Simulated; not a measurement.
## Which isomer of C3H8S gives these data?

These gas-phase data were calculated for one isomer of C3H8S at PBE0-D3(BJ)/def2-SVP (harmonic, unscaled wavenumbers; equilibrium rotational constants with average atomic masses):

- rotational constants: 9.707, 3.882, 3.18 GHz
- all wavenumbers above 1500 cm⁻¹: 3178, 3165, 3156, 3147, 3129, 3066, 3057, 3052

Candidates:

(1) `CCCS`, a singlet
(2) `CCSC`, a singlet
(3) `CC(C)S`, a singlet

Question: Assign the data to one candidate and say why.

Answer: Candidate (2). No mode falls between 2500 and 2800 cm⁻¹, where the S–H stretch of (1), (3) would stand.

The same quantities for all candidates:

```tsv
	rotational constants (GHz)	wavenumbers above 1500 cm⁻¹	E above the lowest, PBE0-D3(BJ)/def2-SVP (kcal/mol)
(1)	11.48, 3.221, 2.802	3162, 3147, 3142, 3096, 3077, 3056, 3047, 2706	0.9
(2)	9.707, 3.882, 3.18	3178, 3165, 3156, 3147, 3129, 3066, 3057, 3052	3.8
(3)	7.889, 4.509, 3.165	3161, 3158, 3150, 3141, 3084, 3055, 3048, 2713	0.0
```

Harmonic stretches to hydrogen usually lie a few per cent above observed fundamentals. Each candidate is one conformer. Programs: an electronic-structure code.

Time and hardware: 6 timed runs behind this (inputs of 12 atoms) needed 18 s to 3.8 min of wall time each (median 1.9 min), on 2 threads of Intel Xeon Platinum 8259CL (Skylake/Cascade Lake). The hosts were shared, so the times are rough. The program was a development build.
